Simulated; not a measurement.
Born–Oppenheimer molecular dynamics of CH$_{5}$O (7 atoms, charge 0, multiplicity 2). It starts from a rough guess of a transition structure, not a stationary point.

The calculation used an electronic-structure code, UKS PBE/cc-pVDZ.

| Quantity | Value |
| --- | --- |
| ensemble | NVE (velocity Verlet) |
| time step | 0.5 fs |
| steps asked | 150 |
| starting velocities drawn for | 1000 K |
| seed | 482924 |

First frame:

```xyz
7
Properties=species:S:1:pos:R:3
H -0.990 -1.016 0.323
H -1.954 -1.069 0.478
O 0.260 -0.827 0.142
C 0.572 0.461 -0.167
H 1.662 0.478 -0.310
H 0.113 0.804 -1.107
H 0.336 1.169 0.641
```

Task: What does the run give?

Result: All steps were run.

```json
{
 "steps done": "150",
 "time covered": "75 fs",
 "mean temperature over the second half": "828 K",
 "spread of the potential energy over the second half": "17.2 meV per atom",
 "mean potential energy of the second half above the start": "16.3 meV per atom"
}
```

The conserved energy stayed within 0.91 meV per atom of its start (net change 0.47 meV per atom), so the integration is sound. A run of 0.075 ps of so small a system gives no equilibrium averages.

Task: What happens to the structure?

Result: The step under study would form H1–O3 and break H1–H2. These pairs go: H1–O3 1.28 → 4.41 Å, H1–H2 0.98 → 0.83 Å. In the last frame they stand as before the step (other bonds may differ from the relaxed reactants and products). It ends as CH3O + H2. Pairs count as bonded within 1.25 times the sum of covalent radii (0.12 Å more for H–H). The details hang on the random start.

Task: How do temperature and energy run in time?

Result: 
```
time (fs)  T (K)  potential energy less start (eV)  conserved less start (meV/atom)
      0.0   1000                             0.000                             0.00
      3.5    752                             0.162                             0.29
      7.0    413                             0.385                             0.74
     10.5    802                             0.130                             0.26
     14.0    538                             0.304                             0.74
     17.5    754                             0.161                             0.31
     21.0    706                             0.194                             0.59
     24.5    773                             0.150                             0.52
     28.0    896                             0.069                             0.32
     31.5    737                             0.175                             0.75
     35.0   1203                            -0.130                             0.17
     38.5    744                             0.170                             0.61
     42.0    779                             0.145                             0.37
     45.5    829                             0.113                             0.40
     49.0    952                             0.034                             0.46
     52.5   1137                            -0.088                             0.16
     56.0    480                             0.342                             0.84
     59.5    946                             0.037                             0.25
     63.0    892                             0.073                             0.55
     66.5    654                             0.228                             0.65
     70.0    754                             0.161                             0.33
     73.5    788                             0.142                             0.66
```

The run took 3.2 min on 1 thread of Intel(R) Xeon(R) Platinum 8488C (Sapphire Rapids), on a shared host, peak memory 0.13 GiB.
